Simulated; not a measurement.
Input file:

```yaml
crystal:
  periodic: [false, false, false]
  atoms:
    - {symbol: B, position_ang: [0.000000, 0.000000, 1.089208]}
    - {symbol: C, position_ang: [0.000000, 0.000000, -0.081482]}
    - {symbol: H, position_ang: [0.000000, 0.000000, -1.007726]}
basis:
  gaussian: {orbitals: def2-TZVP}
magnetization: {spin_polarized: false, initial_magnetization: 2}
correlation: {active_space: {ras: {orbitals: [5, 2, 61], electrons: 12, max_holes: 2, max_particles: 2}, fixed_orbitals: true}}
```

```sh
$ dft run in.yaml --threads 1 --pin off --events-out ev --progress --plain --max-ram 2393MiB
```

The program prints:

```
440 factors; integrals over basis functions are off by at most 9.5e-4 eV
mean field evaluation 1: about -1709.9135 eV, gradient 2.3e1 eV
mean field evaluation 2: about -1709.9161 eV, gradient 2.3e1 eV
mean field evaluation 4: about -1711.8695 eV, gradient 2.5e0 eV
mean field evaluation 8: about -1711.9117 eV, gradient 1.4e-1 eV
mean field evaluation 16: about -1711.9118 eV, gradient 2.3e-4 eV
mean field evaluation 32: about -1709.6236 eV, gradient 1.4e0 eV
mean field -1711.91181521 eV, -62.9115988336 hartree, gradient 2.2e-6 eV, S^2 2.000000; 5 other end points of the search recorded, 0 dependent functions left out
reference -1711.91181521 eV, -62.9115988336 hartree; 7, 5 occupied and 61, 63 virtual orbitals, 440 factors
state -1718.21556848 eV, -63.1432574933 hartree
Total energy: -1718.21556848 eV, -63.1432574933 hartree
```

Ran on 1 thread of Arm Neoverse V2, shared host: 9.5 s wall, 0.22 GiB peak host memory.
